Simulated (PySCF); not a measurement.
Gas-phase reaction: 3 t-C2H2Cl2 + CH4 = 3 CH2Cl2 + 2 C2H2 (acetylene)

Computed with PySCF and rigid-rotor harmonic-oscillator thermochemistry at 1 bar. † marks an energy on the PBE0/def2-TZVP geometry and frequencies; other levels use their own. All species are closed-shell singlets. The harmonic model lacks anharmonicity and excited electronic states, which grow with temperature; levels with a mode under 35 cm⁻¹ are left out.

ΔH° and ΔS° at 298 K: M06-2X/def2-TZVP† 250 kJ, 154 J/K; PBE/def2-SVP 326 kJ, 154 J/K; PBE0/def2-QZVP† 286 kJ, 154 J/K; PBE0/def2-TZVP 290 kJ, 154 J/K.

### Question
With the heat capacities included, give log10 K (1 bar) at 500, 600, 800, 1600, 2500 K from M06-2X/def2-TZVP†, PBE/def2-SVP, PBE0/def2-QZVP†, PBE0/def2-TZVP.

### Answer
```csv
T (K),M06-2X/def2-TZVP†,PBE/def2-SVP,PBE0/def2-QZVP†,PBE0/def2-TZVP
500,-18.0,-26.0,-21.8,-22.2
600,-13.6,-20.3,-16.8,-17.1
800,-8.1,-13.2,-10.5,-10.8
1600,0.0,-2.6,-1.2,-1.3
2500,2.9,1.2,2.1,2.0
```
